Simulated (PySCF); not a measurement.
**NS (Mononitrogen monosulfide): UM06-2X/cc-pVTZ**

What is the vertical doublet–quartet gap of NS (Mononitrogen monosulfide) at UM06-2X/cc-pVTZ? The job is set up through a Python script.

Program for the calculation: PySCF 2.14.0.

7 further runs of the same task are left out: 2 that didn't finish, 5 set aside as unsound or not needed.

## Step 1: The system as given

The species is NS (2 atoms), meant as a doublet with charge 0. SMILES: `[N]=S`. The shape is that of a GFN2-xTB optimisation.

Bond lengths: N1–S2 1.463 Å.

## Step 2: A single-point energy at UM06-2X/cc-pVTZ

Contents of run.py:

```python
from pyscf import gto, dft

mol = gto.M(
    atom=[
    ('N', (0.000000, 0.000000, 0.000000)),
    ('S', (0.000000, 0.000000, 1.463180)),
],
    basis='cc-pvtz',
    verbose=3,
    max_memory=1860,
    spin=1,
)

mf = dft.UKS(mol)
mf.xc = 'm06-2x'
mf.conv_tol = 1e-10
mf.grids.level = 5
mf.kernel()
if not mf.converged:
    mf = mf.newton().run(mf.mo_coeff, mf.mo_occ)

e_tot = mf.e_tot
print('E(%s) = %.9f' % ('M06-2X', e_tot))
```

Started as:

```
OMP_NUM_THREADS=1 python run.py
```

What it wrote:

```text
WARN: HOMO -0.143055727034256 >= LUMO -0.14305572703425

converged SCF energy = -452.85838154323  <S^2> = 0.7573507  2S+1 = 2.0073372
E(M06-2X) = -452.858381543
```

Wall time 14 s (1 thread of Arm Neoverse V2, shared host); peak memory 0.34 GiB.

## Step 3: The quartet at the same level

Contents of start.xyz:

```xyz
2
NS
N      0.000000     0.000000     0.000000
S      0.000000     0.000000     1.463180
```

Contents of calc.py:

```python
from pyscf import gto, dft

system = gto.M(
    atom='start.xyz',
    spin=3,
    max_memory=1860,
    verbose=3,
    basis='cc-pvtz',
)

ks = dft.UKS(system)
ks.xc = 'm06-2x'
ks.grids.level = 5
ks.conv_tol = 1e-10
ks.kernel()
if not ks.converged:
    ks = ks.newton().run(ks.mo_coeff, ks.mo_occ)

e_final = ks.e_tot
print('E = %.10f Eh' % e_final)
```

Started as:

```
OMP_NUM_THREADS=1 python calc.py
```

What it wrote:

```text
WARN: HOMO -0.143055727034249 >= LUMO -0.389510166910713

converged SCF energy = -452.721214566744  <S^2> = 3.7667143  2S+1 = 4.0083485
E = -452.7212145667 Eh
```

It took 14 s on 1 thread of Arm Neoverse V2, shared host; peak memory 0.34 GiB.

## Step 4: Results

At UM06-2X/cc-pVTZ:

| quantity | value |
| --- | --- |
| doublet: total energy | -452.85838 Eh |
| doublet: dipole moment | 1.94 D |
| doublet: HOMO energy (highest over α and β) | -7.26 eV |
| doublet: LUMO energy (lowest over α and β) | -2.34 eV |
| doublet: ⟨S²⟩ | 0.757 |
| quartet: total energy | -452.72121 Eh |
| quartet: dipole moment | 0.17 D |
| quartet: HOMO energy (highest over α and β) | -7.70 eV |
| quartet: LUMO energy (lowest over α and β) | -5.34 eV |
| quartet: ⟨S²⟩ | 3.767 |
| vertical energy of the quartet above the doublet | 3.733 eV |

In words: At this shape the quartet lies 3.73 eV (360 kJ/mol) above the doublet.
